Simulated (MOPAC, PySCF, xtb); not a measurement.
Pair of molecules: H2O (SMILES O) (first 3 atoms) with CH4O (SMILES CO); geometry from B3LYP-D3(BJ)/def2-TZVP, rigid monomers moved along the line of their centres of mass till H3···O5 is 2.18 Å.
(charge 0, multiplicity 1):
```xyz
9

O     -0.11369     0.04846    -0.30979
H      0.66020    -0.16211    -0.84044
H      0.09777    -0.25651     0.58884
C      0.25215     0.76509     3.33132
O      0.38511    -0.52422     2.72839
H     -0.73544     1.19629     3.14804
H      1.00072     1.40368     2.86738
H      0.43998     0.72136     4.40751
H     -0.28095    -1.11367     3.09704
```

Interaction energies are E(AB) − E(A) − E(B) at the monomers' geometry in the complex; basis-set methods are counterpoise corrected. Rows marked so take none.

Rows in 3-21G, 6-31G* carry no dispersion term and start afresh at each structure (6-31G* with six Cartesian d functions). The state that AM1 reach isn't checked.

The values were computed with MOPAC for AM1 (differences of heats of formation); PySCF for 3-21G rows, 6-31G* rows; xtb for the GFN methods. Each number belongs to the level named beside it.

Q: One of these levels gives -4.29 kcal/mol for the interaction energy. Which?
(A) GFN2-xTB
(B) B3LYP/3-21G (no counterpoise)
(C) BP86/6-31G* (no counterpoise)
(D) AM1

A: A, GFN2-xTB. The others give -2.92 (AM1), -5.95 (BP86/6-31G* (no counterpoise)), -10.06 (B3LYP/3-21G (no counterpoise))
